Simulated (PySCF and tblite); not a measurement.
Results of a calculation; reference values are marked as such.
System: C2H4O2, numbered as in [CH3:1][C:2](=[O:3])[OH:4].

Level: BHandHLYP/pcSseg-1 + D3(BJ), IEF-PCM cyclohexane on GFN2-xTB stationary points, with GFN2-xTB thermal terms. Rates follow Eyring's equation with the number of equivalent paths and no tunnelling. (PySCF 2.14 with density fitting, tblite 0.8.)

Q: Estimate the barrier and the room-temperature rate of the rotation about the C2–O4 bond (torsion C1–C2–O4–H from 180° to 360°, rising).

A: The electronic barrier is 12.6 kcal/mol and ΔG‡(298 K) 12.0 kcal/mol, over a C1 saddle with an imaginary mode of 593i cm⁻¹ (GFN2-xTB). With 2 equivalent paths, k is 2×10⁴ s⁻¹, a mean lifetime of the start of 51 µs against this motion. The end lies 5.5 kcal/mol above the start in free energy.

The run behind this (8 atoms in its input) needed 12 s of wall time on one thread of Arm Neoverse V1, with a peak memory of 0.42 GiB. The host was shared with other jobs, which can slow a run.
